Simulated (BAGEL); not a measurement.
**C3H6 (propene), step by step**

Aim: a single-point energy (HF/cc-pVDZ), then a single-point energy (NEVPT2(2,2)/cc-pVDZ), then a single-point energy (CASPT2(2,2)/cc-pVDZ) of C3H6 (propene). 

Program for the calculation: BAGEL 1.2.2.

1 further run of the same task is left out (set aside as unsound or not needed).

**1. The structure to begin with**

C3H6 has 9 atoms, charge 0, and is taken as a singlet. SMILES: `C=CC`. The C1–H4 distance was set to 1.466 Å, away from the relaxed value.

Bond lengths: C1–C2 1.325 Å, C2–C3 1.490 Å, C1–H5 1.084 Å, C2–H6 1.088 Å, C3–H7 1.095 Å, C3–H8 1.095 Å, C3–H9 1.092 Å. Angles: C1–C2–C3 125.1°, C1–C2–H6 118.7°, C3–C2–H6 116.2°, C2–C1–H5 121.6°, C2–C3–H7 111.0°, C2–C3–H8 111.0°, C2–C3–H9 111.5°, H7–C3–H8 106.6°, H7–C3–H9 108.3°, H8–C3–H9 108.3°. A long bond or contact: C1–H4 1.466 Å.

**2. The energy at HF/cc-pVDZ (density fitting with svp-jkfit) (run 1)**

input.json reads:

```json
{ "bagel" : [

{
  "title" : "molecule",
  "basis" : "cc-pvdz.json",
  "df_basis" : "svp-jkfit",
  "angstrom" : true,
  "geometry" : [
    { "atom" : "C", "xyz" : [   -0.872014,    0.677088,   -0.831356 ] },
    { "atom" : "C", "xyz" : [    0.414986,    0.389288,   -0.698556 ] },
    { "atom" : "C", "xyz" : [    1.002286,   -0.420612,    0.405244 ] },
    { "atom" : "H", "xyz" : [   -1.864800,    0.202700,    0.137400 ] },
    { "atom" : "H", "xyz" : [   -1.238114,    1.272788,   -1.659356 ] },
    { "atom" : "H", "xyz" : [    1.114386,    0.764488,   -1.443456 ] },
    { "atom" : "H", "xyz" : [    1.518986,   -1.302312,    0.013144 ] },
    { "atom" : "H", "xyz" : [    1.747786,    0.156388,    0.961644 ] },
    { "atom" : "H", "xyz" : [    0.235486,   -0.756112,    1.106144 ] }
  ]
},
{
  "title" : "hf"
},
{
  "title" : "print",
  "file" : "orbitals.molden",
  "orbitals" : true
}

]}
```

The basis set cc-pVDZ is read from a file made from the Basis Set Exchange's data (not shown).

The run is started by

```console
$ BAGEL_NUM_THREADS=1 BAGEL input.json > input.out
```

What it wrote:

```text
* using 1 threads per process

  ===============================================================
  ===============================================================

  *** Geometry ***

  { "atom" : "C", "xyz" : [     -1.647868,      1.279511,     -1.571035 ] },
  { "atom" : "C", "xyz" : [      0.784210,      0.735648,     -1.320080 ] },
  { "atom" : "C", "xyz" : [      1.894046,     -0.794841,      0.765800 ] },
  { "atom" : "H", "xyz" : [     -3.523961,      0.383047,      0.259648 ] },
  { "atom" : "H", "xyz" : [     -2.339696,      2.405221,     -3.135728 ] },
  { "atom" : "H", "xyz" : [      2.105884,      1.444673,     -2.727737 ] },
  { "atom" : "H", "xyz" : [      2.870468,     -2.461013,      0.024839 ] },
  { "atom" : "H", "xyz" : [      3.302837,      0.295530,      1.817244 ] },
  { "atom" : "H", "xyz" : [      0.445004,     -1.428845,      2.090309 ] },

  Number of auxiliary basis functions:      333

  Since a DF basis is specified, we compute 2- and 3-index integrals:
    o Being stored without compression. Storage requirement is 0.014 GB

  Number of basis functions:       72
  Number of electrons      :       24

    * METHOD: MOLECULE                             0.06

  *** RHF ***

  === Nuclear Repulsion ===
    69.8851593304

      * DIIS with orbital gradients will be used.

  === RHF iteration (cc-pvdz.json) ===
      0       -116.90493153          0.01630332           0.01
      1       -117.01144312          0.00664881           0.01
      2       -117.02711573          0.00177668           0.01
      3       -117.02849136          0.00032050           0.01
      4       -117.02853323          0.00008932           0.01
      5       -117.02853813          0.00002941           0.01
      6       -117.02853865          0.00001026           0.01
      7       -117.02853874          0.00000382           0.01
      8       -117.02853875          0.00000129           0.01
      9       -117.02853875          0.00000033           0.01
     10       -117.02853875          0.00000010           0.01
     11       -117.02853875          0.00000005           0.01
     12       -117.02853875          0.00000001           0.01
     13       -117.02853875          0.00000000           0.01
    * SCF iteration converged.

    * Permanent dipole moment:
           (   -0.250356,     0.017892,     0.032728) a.u.

    * METHOD: HF                                   0.16

    * METHOD: PRINT                                0.01

  ===============================================================
```

Run time: 0.4 s. Hardware: 1 thread of AMD EPYC 9R45 (Zen 5), shared host; peak memory 0.15 GiB.

**3. The energy at NEVPT2(2,2)/cc-pVDZ (density fitting with svp-jkfit) (run 2)**

calc.json reads:

```json
{ "bagel": [

{
  "title": "molecule",
  "basis": "cc-pvdz.json",
  "df_basis": "svp-jkfit",
  "angstrom": true,
  "geometry": [
    { "atom": "C", "xyz": [   -0.872014,    0.677088,   -0.831356 ] },
    { "atom": "C", "xyz": [    0.414986,    0.389288,   -0.698556 ] },
    { "atom": "C", "xyz": [    1.002286,   -0.420612,    0.405244 ] },
    { "atom": "H", "xyz": [   -1.864800,    0.202700,    0.137400 ] },
    { "atom": "H", "xyz": [   -1.238114,    1.272788,   -1.659356 ] },
    { "atom": "H", "xyz": [    1.114386,    0.764488,   -1.443456 ] },
    { "atom": "H", "xyz": [    1.518986,   -1.302312,    0.013144 ] },
    { "atom": "H", "xyz": [    1.747786,    0.156388,    0.961644 ] },
    { "atom": "H", "xyz": [    0.235486,   -0.756112,    1.106144 ] }
  ]
},
{ "title": "hf" },
{ "title": "nevpt2", "nstate": 1, "nact": 2, "nclosed": 11, "active": [11, 13], "maxiter": 200, "natocc": true, "ncore": 3 },
{ "title": "print", "file": "orbitals.molden", "orbitals": true }

]}
```

The basis set cc-pVDZ is read from a file made from the Basis Set Exchange's data (not shown).

The run is started by

```console
$ BAGEL_NUM_THREADS=1 BAGEL calc.json > calc.out
```

What it wrote:

```text
* using 1 threads per process

  ===============================================================
  ===============================================================

  *** Geometry ***

  { "atom" : "C", "xyz" : [     -1.647868,      1.279511,     -1.571035 ] },
  { "atom" : "C", "xyz" : [      0.784210,      0.735648,     -1.320080 ] },
  { "atom" : "C", "xyz" : [      1.894046,     -0.794841,      0.765800 ] },
[... 5 lines of this table left out ...]
  { "atom" : "H", "xyz" : [      0.445004,     -1.428845,      2.090309 ] },

  Number of auxiliary basis functions:      333

  Since a DF basis is specified, we compute 2- and 3-index integrals:
    o Being stored without compression. Storage requirement is 0.014 GB

[... 18 lines left out ...]
    * SCF iteration converged.
[... 1 line left out ...]
    * Permanent dipole moment:
[... 28 lines left out ...]
    * Second-order optimization converged. *

     guess   0:   closed 1.                   open ..

  === FCI iteration ===

      0  0      -117.02778421     8.39e-02      0.00
      1  0      -117.05575193     2.51e-04      0.00
      2  0 *    -117.05575231     2.48e-16      0.00

     * ci vector, state   0, <S^2> = 0.0000
       2.     0.9863852514
       .2    -0.1644510132

  === DF-NEVPT2 calculation ===

    * 3-index integral transformation done
    * assembly done

      NEVPT2 correlation energy:   -0.3981869820      0.06

          (+0)     -0.3453155881
          (+0)'    -0.0149965608
          (+1)     -0.0066564539
          (+1)'    -0.0000000000
          (+2)     -0.0002589688
          (-1)     -0.0238505430
          (-1)'     0.0000000000
          (-2)     -0.0071088675

      NEVPT2 total energy:       -117.4539392918

    * METHOD: NEVPT2                               0.59

    * METHOD: PRINT                                0.01

  ===============================================================
```

Wall time 0.98 s (1 thread of AMD EPYC 9R45 (Zen 5), shared host); peak memory 0.15 GiB.

**4. The energy at CASPT2(2,2)/cc-pVDZ (density fitting with svp-jkfit) (run 3)**

calc.json, as its differences from that of step 3:

```diff
@@ -19,5 +19,30 @@
 },
-{ "title": "hf" },
-{ "title": "nevpt2", "nstate": 1, "nact": 2, "nclosed": 11, "active": [11, 13], "maxiter": 200, "natocc": true, "ncore": 3 },
-{ "title": "print", "file": "orbitals.molden", "orbitals": true }
+{
+  "title": "hf"
+},
+{
+  "title": "casscf",
+  "nstate": 1,
+  "nact": 2,
+  "nclosed": 11,
+  "nspin": 0,
+  "active": [11, 13],
+  "maxiter": 200,
+  "natocc": true
+},
+{
+  "title": "print",
+  "file": "orbitals.molden",
+  "orbitals": true
+},
+{
+  "title": "smith",
+  "method": "caspt2",
+  "ms": true,
+  "xms": true,
+  "sssr": true,
+  "shift": 0.2,
+  "shift_imag": true,
+  "ncore": 3
+}
```

The basis set cc-pVDZ is read from a file made from the Basis Set Exchange's data (not shown).

The run is started by

```console
$ BAGEL_NUM_THREADS=1 BAGEL calc.json > calc.out
```

What it wrote:

```text
* using 1 threads per process

  ===============================================================
  ===============================================================

  *** Geometry ***

  { "atom" : "C", "xyz" : [     -1.647868,      1.279511,     -1.571035 ] },
  { "atom" : "C", "xyz" : [      0.784210,      0.735648,     -1.320080 ] },
  { "atom" : "C", "xyz" : [      1.894046,     -0.794841,      0.765800 ] },
[... 5 lines of this table left out ...]
  { "atom" : "H", "xyz" : [      0.445004,     -1.428845,      2.090309 ] },

  Number of auxiliary basis functions:      333

  Since a DF basis is specified, we compute 2- and 3-index integrals:
    o Being stored without compression. Storage requirement is 0.014 GB

[... 18 lines left out ...]
    * SCF iteration converged.
[... 1 line left out ...]
    * Permanent dipole moment:
[... 27 lines left out ...]
    * Second-order optimization converged. *
[... 9 lines left out ...]
     * ci vector, state   0, <S^2> = 0.0000
[... 16 lines left out ...]
    * Zeroth order energy : state  0       -0.9400525121
[... 4 lines left out ...]
       #      aibj      arbs      arbi      airj      risj      airs      arst      rist         Etot      error   time
[... 2 lines left out ...]
       0  -0.34415  -0.00861  -0.02457  -0.00718  -0.00038  -0.01313   0.00000  -0.00000   -0.3980102  0.0014478   0.02
       1  -0.34429  -0.00865  -0.02465  -0.00732  -0.00040  -0.01340  -0.00000  -0.00000   -0.3987067  0.0002264   0.02
       2  -0.34430  -0.00865  -0.02464  -0.00732  -0.00040  -0.01341  -0.00000  -0.00000   -0.3987273  0.0000431   0.02
       3  -0.34430  -0.00865  -0.02464  -0.00732  -0.00041  -0.01341  -0.00000  -0.00000   -0.3987278  0.0000086   0.02
       4  -0.34430  -0.00865  -0.02464  -0.00732  -0.00041  -0.01341  -0.00000  -0.00000   -0.3987279  0.0000016   0.02
       5  -0.34430  -0.00865  -0.02464  -0.00732  -0.00041  -0.01341   0.00000   0.00000   -0.3987279  0.0000003   0.02

      ------------------------------------------------------------------------------------------------------------------

    * CASPT2 energy : state  0     -117.4568990549
        w/o shift correction       -117.4544801817
        reference weight              0.8736696365

    * METHOD: SMITH                                0.16

  ===============================================================
```

Run time: 1 s. Hardware: 1 thread of AMD EPYC 9R45 (Zen 5), shared host; peak memory 0.15 GiB.

**5. What came out**

| quantity | value |
| --- | --- |
| run 1, HF/cc-pVDZ: total energy | -117.02854 Eh |
| run 1, HF/cc-pVDZ: dipole moment | 0.64 D |
| run 1, HF/cc-pVDZ: HOMO energy | -9.91 eV |
| run 1, HF/cc-pVDZ: LUMO energy | 4.72 eV |
| run 1, HF/cc-pVDZ: HOMO–LUMO gap | 14.63 eV |
| run 2, NEVPT2(2,2)/cc-pVDZ: total energy | -117.45394 Eh |
| run 3, CASPT2(2,2)/cc-pVDZ: total energy | -117.45690 Eh |
